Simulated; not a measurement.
Saddle point of C₃H₆S, closed shell (C₃H₆S (C=C(C)S) → C₃H₆S (C=C(C)S); bonds formed: H1–C5; bonds broken: H1–C2), PBE0-D4/def2-TZVP structure:

```json
{"atom": "H1", "x (Å)": "0.9336", "y (Å)": "-0.3688", "z (Å)": "-0.9881"}
{"atom": "C2", "x (Å)": "0.8027", "y (Å)": "0.8079", "z (Å)": "-0.1084"}
{"atom": "C3", "x (Å)": "-0.2565", "y (Å)": "-0.0460", "z (Å)": "0.2664"}
{"atom": "S4", "x (Å)": "-1.4352", "y (Å)": "0.1802", "z (Å)": "1.5139"}
{"atom": "C5", "x (Å)": "-0.1858", "y (Å)": "-1.2056", "z (Å)": "-0.5368"}
{"atom": "H6", "x (Å)": "1.3284", "y (Å)": "1.4366", "z (Å)": "0.6136"}
{"atom": "H7", "x (Å)": "0.6940", "y (Å)": "1.2747", "z (Å)": "-1.0851"}
{"atom": "H8", "x (Å)": "-1.4560", "y (Å)": "1.5239", "z (Å)": "1.5231"}
{"atom": "H9", "x (Å)": "0.6548", "y (Å)": "-1.8648", "z (Å)": "-0.3315"}
{"atom": "H10", "x (Å)": "-1.0801", "y (Å)": "-1.7379", "z (Å)": "-0.8673"}
```

Energies are electronic, without zero-point energy. Barriers and step energies count from the start structure reached by relaxing down the imaginary mode; all methods use the PBE0-D4 structures, on which another method's saddle can fall below an end. Computed with an electronic-structure code (basis: def2-TZVPP, with def2-QZVPP for the basis limit); correlated methods freeze the cores. B3LYP uses VWN-RPA correlation. Extrapolation: Hartree–Fock as exp(−7.88 √X), correlation as X^−2.97.

```json
{"method": "SPW92", "barrier (kJ/mol)": "267.2", "step energy (kJ/mol)": "-0.4"}
{"method": "PBE-D4", "barrier (kJ/mol)": "?", "step energy (kJ/mol)": "-0.3"}
{"method": "BLYP-D4", "barrier (kJ/mol)": "298.2", "step energy (kJ/mol)": "-0.3"}
{"method": "r2SCAN-D4", "barrier (kJ/mol)": "305.1", "step energy (kJ/mol)": "-0.5"}
{"method": "B97M-V", "barrier (kJ/mol)": "?", "step energy (kJ/mol)": "-0.3"}
{"method": "PBE0-D4", "barrier (kJ/mol)": "308.8", "step energy (kJ/mol)": "-0.2"}
{"method": "B3LYP-D4", "barrier (kJ/mol)": "318.0", "step energy (kJ/mol)": "-0.2"}
{"method": "r2SCAN0-D4", "barrier (kJ/mol)": "322.0", "step energy (kJ/mol)": "-0.3"}
{"method": "BHLYP-D4", "barrier (kJ/mol)": "?", "step energy (kJ/mol)": "-0.1"}
{"method": "CAM-B3LYP-D4", "barrier (kJ/mol)": "329.2", "step energy (kJ/mol)": "-0.2"}
{"method": "wB97X-V", "barrier (kJ/mol)": "330.9", "step energy (kJ/mol)": "-0.2"}
{"method": "wB97M-V", "barrier (kJ/mol)": "322.4", "step energy (kJ/mol)": "0.0"}
{"method": "B2PLYP", "barrier (kJ/mol)": "322.8", "step energy (kJ/mol)": "-0.3"}
{"method": "PBE-QIDH", "barrier (kJ/mol)": "325.1", "step energy (kJ/mol)": "-0.2"}
{"method": "RPA on PBE", "barrier (kJ/mol)": "323.8", "step energy (kJ/mol)": "0.0"}
{"method": "HF", "barrier (kJ/mol)": "401.0", "step energy (kJ/mol)": "-0.1"}
{"method": "MP2", "barrier (kJ/mol)": "317.3", "step energy (kJ/mol)": "-0.2"}
{"method": "CCSD", "barrier (kJ/mol)": "342.0", "step energy (kJ/mol)": "0.0"}
{"method": "CCSD(T)", "barrier (kJ/mol)": "326.6", "step energy (kJ/mol)": "0.0"}
```

**Question.** Fill in the withheld barriers. (To be estimated.)

**Answer.** Computed: BHLYP-D4 349.1; B97M-V 317.0; PBE-D4 283.3 kJ/mol. Each is the energy of the saddle less that of the start structure, by the same method.

For comparison, the barrier by CCSD(T) at an estimated basis limit (MP2 extrapolated from triple and quadruple zeta, plus CCSD(T) − MP2 in triple zeta) is 325.5 kJ/mol.

The T1 diagnostic stays at or below 0.013. The restricted Hartree–Fock reference is unstable towards an unrestricted one at one or more of these structures.

For scale, one of the runs: CCSD(T)/def2-TZVPP, 219 basis functions (an equivalent command: `dft run in.yaml --threads 4`). The run took 59 s on 4 CPU threads (shared host), with 3.4 GiB of host memory at its peak.
